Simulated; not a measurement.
ZrCu₃: from a trial structure to a relaxed crystal

Computed with an electronic-structure code, DFT PBE, scalar-relativistic, plane waves, PAW. Cutoff 420 eV, Γ-centred k mesh, Gaussian smearing, no spin polarisation in the final step.

This is the end of a relaxation of cell and atoms.

```
Zr Cu
1.0
     3.27022    1.88807    3.21846
    -3.27022    1.88807    3.21846
     0.00000   -3.77613    3.21846
Zr Cu
2 6
Cartesian
  0.0000 0.0000 4.8277
  0.0000 0.0000 0.0000
  1.4931 0.0000 7.2415
  -0.7466 1.2931 7.2415
  -0.7466 -1.2931 7.2415
  -1.4931 0.0000 2.4138
  0.7466 -1.2931 2.4138
  0.7466 1.2931 2.4138
```

The zero of energy is the elements' standard structures at the same level; no fitted shifts are applied.

**Question.** What space group does it have?

**Answer.** R-3c (No. 167). Conventional cell: a = 6.540 Å, c = 9.655 Å. Zr has 12 Cu at 2.71–2.84 Å; around Cu lie 4 Cu at 2.50–2.59 Å, 4 Zr at 2.71–2.84 Å and 4 Cu at 3.05 Å.

**Question.** What is its formation energy per atom?

**Answer.** -0.02 eV/atom.

**Question.** Is it a metal?

**Answer.** Yes, bands cross the Fermi level on the 9×9×9 mesh.

The final run used a 9×9×9 mesh on its 8-atom cell and 0.10 eV smearing. For metals, differences of a few meV/atom aren't resolved. The cell came from a trial start, so ZrCu₃ may not exist in this structure.

Run times: 5 timed runs behind this took 5.4 s to 15 min of wall time each (median 40 s), on one thread (processor not recorded). Of these: PBE single point, 40 s; PBE cell relaxation (2 runs), 4.5 to 15 min each. Each time covers all that its run computed. The program was a development build.
